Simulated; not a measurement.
# C3H6O3: energies up the ladder

Wanted for C3H6O3: energies up the ladder.

Computed with an electronic-structure code (the levels named in each step, unless a step's input says otherwise).

### 1 The starting structure

Bond lengths: C1–O2 1.406 Å, O2–C3 1.407 Å, O4–C5 1.145 Å, C5–O6 1.143 Å, C1–H7 1.097 Å, C1–H8 1.088 Å, C1–H9 1.097 Å, C3–H10 1.097 Å, C3–H11 1.088 Å, C3–H12 1.097 Å. Angles: C1–O2–C3 112.8°, O2–C1–H7 111.3°, O2–C1–H8 106.7°, O2–C1–H9 111.1°, H7–C1–H8 109.6°, H7–C1–H9 108.7°, H8–C1–H9 109.5°, O2–C3–H10 111.1°, O2–C3–H11 106.7°, O2–C3–H12 111.2°, H10–C3–H11 109.4°, H10–C3–H12 108.9°, H11–C3–H12 109.4°, O4–C5–O6 176.9°.

Structure file:

```xyz
12

C    -0.9735   -0.4169    1.6421
O     0.3250   -0.3106    1.1138
C     0.9461   -1.5606    0.9397
O    -0.1800   -0.2357   -1.7464
C    -0.0904    0.8033   -1.2730
O    -0.0198    1.8651   -0.8546
H    -1.6260   -1.0000    0.9798
H    -1.3588    0.5967    1.7330
H    -0.9601   -0.8932    2.6298
H     0.3964   -2.1787    0.2197
H     1.9453   -1.3632    0.5578
H     1.0198   -2.1021    1.8904
```

### 2 A rough first relaxation, PBE-D4/def2-SVP

input.yaml reads:

```yaml
crystal:
  periodic: [false, false, false]
  atoms:
    - { symbol: C, position_ang: [-0.97352, -0.4169, 1.64208] }
    - { symbol: O, position_ang: [0.32498, -0.31062, 1.11377] }
    - { symbol: C, position_ang: [0.94608, -1.5606, 0.93974] }
    - { symbol: O, position_ang: [-0.17997, -0.23573, -1.74635] }
    - { symbol: C, position_ang: [-0.09043, 0.80331, -1.27296] }
    - { symbol: O, position_ang: [-0.01977, 1.86505, -0.85464] }
    - { symbol: H, position_ang: [-1.62598, -0.99996, 0.97984] }
    - { symbol: H, position_ang: [-1.35883, 0.59667, 1.73299] }
    - { symbol: H, position_ang: [-0.9601, -0.89323, 2.62985] }
    - { symbol: H, position_ang: [0.39637, -2.1787, 0.21968] }
    - { symbol: H, position_ang: [1.94528, -1.36319, 0.55785] }
    - { symbol: H, position_ang: [1.01976, -2.10205, 1.89043] }
basis:
  gaussian: { orbitals: def2-SVP }
hamiltonian:
  xc: pbe
  dispersion: d4
relax:
  f_tol: 0.03
  max_steps: 200
```

Started as:

```console
$ dft run input.yaml --threads 4 --pin off --max-ram 10240MiB --backend cpu --events-out ev --progress --plain --runs-dir out
```

The program printed:

```text
Warning: RAYON_NUM_THREADS=4 ignored (pool sized by the plan → 4); use --threads N
The last accepted step is kept in <dir> (removed where the run ends without a failure and the disk answers)
Engine: dft, aarch64-unknown-linux-gnu
Functional definition: PBE
  parameter kappa = 0.804
  parameter beta = 0.06672455060314922
  exchange = pbe_x(kappa = kappa, mu = beta*pi^2/3)
  correlation = pbe_c(beta = beta)
1251 factors; their error is unknown
mean field evaluation 1: about -9322.5039 eV, gradient 6.9e1 eV
mean field evaluation 2: about -9308.3759 eV, gradient 1.1e2 eV
mean field evaluation 4: about -9332.4985 eV, gradient 5.7e0 eV
mean field evaluation 8: about -9332.5639 eV, gradient 1.4e-1 eV
mean field evaluation 16: about -9332.5243 eV, gradient 8.4e-4 eV
mean field -9332.52432573 eV, -342.9639431583 hartree, gradient 3.1e-5 eV, S^2 0.000000; 0 other end points of the search recorded, 0 dependent functions left out
the calculation of the forces begins
reference -9332.52435502 eV, -342.9639442347 hartree; 24, 24 occupied and 90, 90 virtual orbitals, 1251 factors
relax step   1: F+E_penalty+E_count = -9332.72192566 eV  Δ(F+E_penalty+E_count) = +0.000e0 eV  max|allowed force component| = 3.331e0 eV/Å  Δτ_max = 0.0000 Å  (30 SCF iters, accepted)
these checks for a lower state are left out or cut short: starts, cluster_reference, orbital_swaps, neighbouring_geometries, increment
1251 factors; their error is unknown
mean field -9332.68127083 eV, -342.9697107845 hartree, gradient 1.9e-5 eV, S^2 0.000000; 0 other end points of the search recorded, 0 dependent functions left out
the calculation of the forces begins
reference -9332.68130060 eV, -342.9697118786 hartree; 24, 24 occupied and 90, 90 virtual orbitals, 1251 factors
relax step   2: F+E_penalty+E_count = -9332.87159032 eV  Δ(F+E_penalty+E_count) = -1.497e-1 eV  max|allowed force component| = 2.605e-1 eV/Å  Δτ_max = 0.1075 Å  (31 SCF iters, accepted)
these checks for a lower state are left out or cut short: starts, cluster_reference, orbital_swaps, neighbouring_geometries, increment
1251 factors; their error is unknown
mean field evaluation 32: about -9332.6827 eV, gradient 5.3e-4 eV
mean field -9332.68270167 eV, -342.9697633667 hartree, gradient 1.5e-5 eV, S^2 0.000000; 0 other end points of the search recorded, 0 dependent functions left out
the calculation of the forces begins
reference -9332.68273141 eV, -342.9697644597 hartree; 24, 24 occupied and 90, 90 virtual orbitals, 1251 factors
relax step   3: F+E_penalty+E_count = -9332.87668730 eV  Δ(F+E_penalty+E_count) = -5.097e-3 eV  max|allowed force component| = 1.381e-1 eV/Å  Δτ_max = 0.0708 Å  (31 SCF iters, accepted)
these checks for a lower state are left out or cut short: starts, cluster_reference, orbital_swaps, neighbouring_geometries, increment
1251 factors; their error is unknown
mean field -9332.68470794 eV, -342.9698370960 hartree, gradient 1.5e-5 eV, S^2 0.000000; 0 other end points of the search recorded, 0 dependent functions left out
the calculation of the forces begins
reference -9332.68473749 eV, -342.9698381818 hartree; 24, 24 occupied and 90, 90 virtual orbitals, 1251 factors
relax step   4: F+E_penalty+E_count = -9332.87724449 eV  Δ(F+E_penalty+E_count) = -5.572e-4 eV  max|allowed force component| = 3.687e-1 eV/Å  Δτ_max = 0.2000 Å  (36 SCF iters, accepted)
these checks for a lower state are left out or cut short: starts, cluster_reference, orbital_swaps, neighbouring_geometries, increment
1251 factors; their error is unknown
mean field -9332.68656020 eV, -342.9699051652 hartree, gradient 2.1e-5 eV, S^2 0.000000; 0 other end points of the search recorded, 0 dependent functions left out
the calculation of the forces begins
reference -9332.68658968 eV, -342.9699062486 hartree; 24, 24 occupied and 90, 90 virtual orbitals, 1251 factors
relax step   5: F+E_penalty+E_count = -9332.87944320 eV  Δ(F+E_penalty+E_count) = -2.199e-3 eV  max|allowed force component| = 2.813e-1 eV/Å  Δτ_max = 0.0638 Å  (30 SCF iters, accepted)
these checks for a lower state are left out or cut short: starts, cluster_reference, orbital_swaps, neighbouring_geometries, increment
1251 factors; their error is unknown
mean field -9332.66389925 eV, -342.9690723905 hartree, gradient 1.2e-5 eV, S^2 0.000000; 0 other end points of the search recorded, 0 dependent functions left out
the calculation of the forces begins
reference -9332.66392876 eV, -342.9690734750 hartree; 24, 24 occupied and 90, 90 virtual orbitals, 1251 factors
relax step   6: F+E_penalty+E_count = -9332.85538558 eV  Δ(F+E_penalty+E_count) = +2.406e-2 eV  max|allowed force component| = 1.570e0 eV/Å  Δτ_max = 0.1951 Å  (37 SCF iters, rejected (line search))
these checks for a lower state are left out or cut short: starts, cluster_reference, orbital_swaps, neighbouring_geometries, increment
1251 factors; their error is unknown
mean field evaluation 64: about -9332.6945 eV, gradient 2.2e-5 eV
mean field -9332.69452661 eV, -342.9701979255 hartree, gradient 2.2e-5 eV, S^2 0.000000; 0 other end points of the search recorded, 0 dependent functions left out
the calculation of the forces begins
reference -9332.69455619 eV, -342.9701990123 hartree; 24, 24 occupied and 90, 90 virtual orbitals, 1251 factors
relax step   7: F+E_penalty+E_count = -9332.88660463 eV  Δ(F+E_penalty+E_count) = -7.161e-3 eV  max|allowed force component| = 8.798e-2 eV/Å  Δτ_max = 0.0976 Å  (30 SCF iters, accepted)
these checks for a lower state are left out or cut short: starts, cluster_reference, orbital_swaps, neighbouring_geometries, increment
1251 factors; their error is unknown
mean field -9332.69667629 eV, -342.9702769247 hartree, gradient 5.7e-6 eV, S^2 0.000000; 0 other end points of the search recorded, 0 dependent functions left out
the calculation of the forces begins
reference -9332.69670595 eV, -342.9702780148 hartree; 24, 24 occupied and 90, 90 virtual orbitals, 1251 factors
relax step   8: F+E_penalty+E_count = -9332.88842248 eV  Δ(F+E_penalty+E_count) = -1.818e-3 eV  max|allowed force component| = 3.984e-1 eV/Å  Δτ_max = 0.0980 Å  (30 SCF iters, accepted)
these checks for a lower state are left out or cut short: starts, cluster_reference, orbital_swaps, neighbouring_geometries, increment
1251 factors; their error is unknown
mean field -9332.70515740 eV, -342.9705885996 hartree, gradient 8.5e-6 eV, S^2 0.000000; 0 other end points of the search recorded, 0 dependent functions left out
the calculation of the forces begins
reference -9332.70518705 eV, -342.9705896894 hartree; 24, 24 occupied and 90, 90 virtual orbitals, 1251 factors
relax step   9: F+E_penalty+E_count = -9332.89620407 eV  Δ(F+E_penalty+E_count) = -7.782e-3 eV  max|allowed force component| = 3.653e-2 eV/Å  Δτ_max = 0.1500 Å  (30 SCF iters, accepted)
these checks for a lower state are left out or cut short: starts, cluster_reference, orbital_swaps, neighbouring_geometries, increment
1251 factors; their error is unknown
mean field -9332.71119494 eV, -342.9708104753 hartree, gradient 1.5e-5 eV, S^2 0.000000; 0 other end points of the search recorded, 0 dependent functions left out
the calculation of the forces begins
reference -9332.71122456 eV, -342.9708115638 hartree; 24, 24 occupied and 90, 90 virtual orbitals, 1251 factors
relax step  10: F+E_penalty+E_count = -9332.90203683 eV  Δ(F+E_penalty+E_count) = -5.833e-3 eV  max|allowed force component| = 1.590e-2 eV/Å  Δτ_max = 0.1623 Å  (36 SCF iters, accepted)
these checks for a lower state are left out or cut short: starts, cluster_reference, orbital_swaps, neighbouring_geometries, increment
1251 factors; their error is unknown
mean field -9332.69300365 eV, -342.9701419577 hartree, gradient 1.4e-5 eV, S^2 0.000000; 0 other end points of the search recorded, 0 dependent functions left out
the calculation of the forces begins
reference -9332.69303312 eV, -342.9701430408 hartree; 24, 24 occupied and 90, 90 virtual orbitals, 1251 factors
relax step  11: F+E_penalty+E_count = -9332.88332818 eV  Δ(F+E_penalty+E_count) = +1.871e-2 eV  max|allowed force component| = 1.045e0 eV/Å  Δτ_max = 0.1951 Å  (36 SCF iters, rejected (line search))
these checks for a lower state are left out or cut short: starts, cluster_reference, orbital_swaps, neighbouring_geometries, increment
1251 factors; their error is unknown
mean field evaluation 96: about -9332.7546 eV, gradient 1.4e-1 eV
mean field -9332.71453615 eV, -342.9709332626 hartree, gradient 1.5e-5 eV, S^2 0.000000; 0 other end points of the search recorded, 0 dependent functions left out
the calculation of the forces begins
reference -9332.71456578 eV, -342.9709343512 hartree; 24, 24 occupied and 90, 90 virtual orbitals, 1251 factors
relax step  12: F+E_penalty+E_count = -9332.90513261 eV  Δ(F+E_penalty+E_count) = -3.096e-3 eV  max|allowed force component| = 1.314e-1 eV/Å  Δτ_max = 0.0934 Å  (30 SCF iters, accepted)
these checks for a lower state are left out or cut short: starts, cluster_reference, orbital_swaps, neighbouring_geometries, increment
1251 factors; their error is unknown
mean field -9332.71606057 eV, -342.9709892838 hartree, gradient 2.4e-5 eV, S^2 0.000000; 0 other end points of the search recorded, 0 dependent functions left out
the calculation of the forces begins
reference -9332.71609004 eV, -342.9709903670 hartree; 24, 24 occupied and 90, 90 virtual orbitals, 1251 factors
relax step  13: F+E_penalty+E_count = -9332.90618510 eV  Δ(F+E_penalty+E_count) = -1.052e-3 eV  max|allowed force component| = 3.006e-1 eV/Å  Δτ_max = 0.0975 Å  (30 SCF iters, accepted)
these checks for a lower state are left out or cut short: starts, cluster_reference, orbital_swaps, neighbouring_geometries, increment
1251 factors; their error is unknown
mean field -9332.72108559 eV, -342.9711739500 hartree, gradient 2.2e-5 eV, S^2 0.000000; 0 other end points of the search recorded, 0 dependent functions left out
the calculation of the forces begins
reference -9332.72111477 eV, -342.9711750221 hartree; 24, 24 occupied and 90, 90 virtual orbitals, 1251 factors
relax step  14: F+E_penalty+E_count = -9332.91111927 eV  Δ(F+E_penalty+E_count) = -4.934e-3 eV  max|allowed force component| = 1.400e-2 eV/Å  Δτ_max = 0.1063 Å  (29 SCF iters, accepted)
these checks for a lower state are left out or cut short: starts, cluster_reference, orbital_swaps, neighbouring_geometries, increment
1251 factors; their error is unknown
mean field -9332.72251651 eV, -342.9712265354 hartree, gradient 1.0e-5 eV, S^2 0.000000; 0 other end points of the search recorded, 0 dependent functions left out
the calculation of the forces begins
reference -9332.72254572 eV, -342.9712276086 hartree; 24, 24 occupied and 90, 90 virtual orbitals, 1251 factors
relax step  15: F+E_penalty+E_count = -9332.91114348 eV  Δ(F+E_penalty+E_count) = -2.421e-5 eV  max|allowed force component| = 3.579e-1 eV/Å  Δτ_max = 0.1609 Å  (30 SCF iters, accepted)
these checks for a lower state are left out or cut short: starts, cluster_reference, orbital_swaps, neighbouring_geometries, increment
1251 factors; their error is unknown
mean field evaluation 128: about -9332.7250 eV, gradient 1.2e-5 eV
mean field -9332.72496572 eV, -342.9713165420 hartree, gradient 1.2e-5 eV, S^2 0.000000; 0 other end points of the search recorded, 0 dependent functions left out
the calculation of the forces begins
reference -9332.72499488 eV, -342.9713176135 hartree; 24, 24 occupied and 90, 90 virtual orbitals, 1251 factors
relax step  16: F+E_penalty+E_count = -9332.91386723 eV  Δ(F+E_penalty+E_count) = -2.724e-3 eV  max|allowed force component| = 1.027e-1 eV/Å  Δτ_max = 0.0319 Å  (31 SCF iters, accepted)
these checks for a lower state are left out or cut short: starts, cluster_reference, orbital_swaps, neighbouring_geometries, increment
1251 factors; their error is unknown
mean field -9332.72615982 eV, -342.9713604243 hartree, gradient 1.5e-5 eV, S^2 0.000000; 0 other end points of the search recorded, 0 dependent functions left out
the calculation of the forces begins
reference -9332.72618915 eV, -342.9713615024 hartree; 24, 24 occupied and 90, 90 virtual orbitals, 1251 factors
relax step  17: F+E_penalty+E_count = -9332.91487870 eV  Δ(F+E_penalty+E_count) = -1.011e-3 eV  max|allowed force component| = 1.458e-2 eV/Å  Δτ_max = 0.0411 Å  (29 SCF iters, accepted)
these checks for a lower state are left out or cut short: starts, cluster_reference, orbital_swaps, neighbouring_geometries, increment
1251 factors; their error is unknown
mean field -9332.72707533 eV, -342.9713940687 hartree, gradient 1.1e-5 eV, S^2 0.000000; 0 other end points of the search recorded, 0 dependent functions left out
the calculation of the forces begins
reference -9332.72710500 eV, -342.9713951593 hartree; 24, 24 occupied and 90, 90 virtual orbitals, 1251 factors
relax step  18: F+E_penalty+E_count = -9332.91536364 eV  Δ(F+E_penalty+E_count) = -4.849e-4 eV  max|allowed force component| = 4.277e-2 eV/Å  Δτ_max = 0.0560 Å  (29 SCF iters, accepted)
these checks for a lower state are left out or cut short: starts, cluster_reference, orbital_swaps, neighbouring_geometries, increment
1251 factors; their error is unknown
mean field -9332.72765670 eV, -342.9714154335 hartree, gradient 1.5e-5 eV, S^2 0.000000; 0 other end points of the search recorded, 0 dependent functions left out
the calculation of the forces begins
reference -9332.72768650 eV, -342.9714165290 hartree; 24, 24 occupied and 90, 90 virtual orbitals, 1251 factors
relax step  19: F+E_penalty+E_count = -9332.91559580 eV  Δ(F+E_penalty+E_count) = -2.322e-4 eV  max|allowed force component| = 4.109e-2 eV/Å  Δτ_max = 0.0408 Å  (29 SCF iters, accepted)
these checks for a lower state are left out or cut short: starts, cluster_reference, orbital_swaps, neighbouring_geometries, increment
1251 factors; their error is unknown
mean field -9332.72798297 eV, -342.9714274239 hartree, gradient 1.5e-5 eV, S^2 0.000000; 0 other end points of the search recorded, 0 dependent functions left out
the calculation of the forces begins
reference -9332.72801278 eV, -342.9714285192 hartree; 24, 24 occupied and 90, 90 virtual orbitals, 1251 factors
relax step  20: F+E_penalty+E_count = -9332.91575022 eV  Δ(F+E_penalty+E_count) = -1.544e-4 eV  max|allowed force component| = 2.170e-2 eV/Å  Δτ_max = 0.0138 Å  (30 SCF iters, accepted)
1251 factors; their error is unknown
mean field evaluation 160: about -9322.9986 eV, gradient 6.8e1 eV
mean field -9332.72798297 eV, -342.9714274239 hartree, gradient 1.5e-5 eV, S^2 0.000000; 1 other end points of the search recorded, 0 dependent functions left out
the calculation of the forces begins
reference -9332.72801278 eV, -342.9714285192 hartree; 24, 24 occupied and 90, 90 virtual orbitals, 1251 factors
Total energy: -9332.91578002 eV, -342.9783288384 hartree
Atom 0 at    -0.973212    -0.400517     1.727283 Å, force    -0.004101    -0.006321     0.005442 eV/Å
Atom 1 at     0.144173    -0.453326     0.872916 Å, force    -0.007476    -0.012966     0.006957 eV/Å
Atom 2 at     0.788244    -1.704719     0.860768 Å, force     0.000851    -0.007575     0.003905 eV/Å
Atom 3 at     1.021109     0.377394    -1.788442 Å, force    -0.015061     0.012810     0.009314 eV/Å
Atom 4 at     0.133848     0.995797    -1.328456 Å, force    -0.006656    -0.002969     0.003666 eV/Å
Atom 5 at    -0.756085     1.653594    -0.932687 Å, force     0.020694    -0.007854    -0.011139 eV/Å
Atom 6 at    -1.744681    -1.165093     1.458848 Å, force     0.015969     0.014227     0.004576 eV/Å
Atom 7 at    -1.422444     0.606077     1.622401 Å, force     0.000307    -0.008274     0.003626 eV/Å
Atom 8 at    -0.691045    -0.562331     2.797241 Å, force    -0.003777     0.003735    -0.021705 eV/Å
Atom 9 at     0.098739    -2.529752     0.551809 Å, force     0.010691     0.013640     0.005318 eV/Å
Atom 10 at     1.616317    -1.643573     0.128189 Å, force    -0.005065    -0.003648     0.006515 eV/Å
Atom 11 at     1.208908    -1.969502     1.862409 Å, force    -0.006376     0.005194    -0.016475 eV/Å
Dipole moment:    -0.075043    -0.246988     0.219414 e Å
```

Wall time 21 s (4 threads of Arm Neoverse V2, shared host); peak memory 0.15 GiB.

The steps of the relaxation:

```csv
step,energy from step 1 (eV),largest force component (eV/Å)
1,0.0000,3.3310
2,-0.1497,0.2605
3,-0.1548,0.1381
4,-0.1553,0.3687
5,-0.1575,0.2813
6,-0.1335,1.5702
7,-0.1647,0.0880
8,-0.1665,0.3984
9,-0.1743,0.0365
10,-0.1801,0.0159
11,-0.1614,1.0452
12,-0.1832,0.1314
13,-0.1843,0.3006
14,-0.1892,0.0140
15,-0.1892,0.3579
16,-0.1919,0.1027
17,-0.1930,0.0146
18,-0.1934,0.0428
19,-0.1937,0.0411
20,-0.1938,0.0217
```

Step 1 is the start. Steps 6, 11 were tried and not accepted.

Before: Bond lengths: C1–O2 1.406 Å, O2–C3 1.407 Å, O4–C5 1.145 Å, C5–O6 1.143 Å, C1–H7 1.097 Å, C1–H8 1.088 Å, C1–H9 1.097 Å, C3–H10 1.097 Å, C3–H11 1.088 Å, C3–H12 1.097 Å. Angles: C1–O2–C3 112.8°, O2–C1–H7 111.3°, O2–C1–H8 106.7°, O2–C1–H9 111.1°, H7–C1–H8 109.6°, H7–C1–H9 108.7°, H8–C1–H9 109.5°, O2–C3–H10 111.1°, O2–C3–H11 106.7°, O2–C3–H12 111.2°, H10–C3–H11 109.4°, H10–C3–H12 108.9°, H11–C3–H12 109.4°, O4–C5–O6 176.9°.

After: Bond lengths: C1–O2 1.408 Å, O2–C3 1.407 Å, O4–C5 1.175 Å, C5–O6 1.175 Å, C1–H7 1.119 Å, C1–H8 1.107 Å, C1–H9 1.118 Å, C3–H10 1.119 Å, C3–H11 1.107 Å, C3–H12 1.118 Å. Angles: C1–O2–C3 113.7°, O2–C1–H7 112.1°, O2–C1–H8 107.4°, O2–C1–H9 112.0°, H7–C1–H8 108.6°, H7–C1–H9 107.7°, H8–C1–H9 108.9°, O2–C3–H10 112.1°, O2–C3–H11 107.4°, O2–C3–H12 112.0°, H10–C3–H11 108.6°, H10–C3–H12 107.7°, H11–C3–H12 108.9°, O4–C5–O6 176.3°.

(Continued in part 2 of 2.)
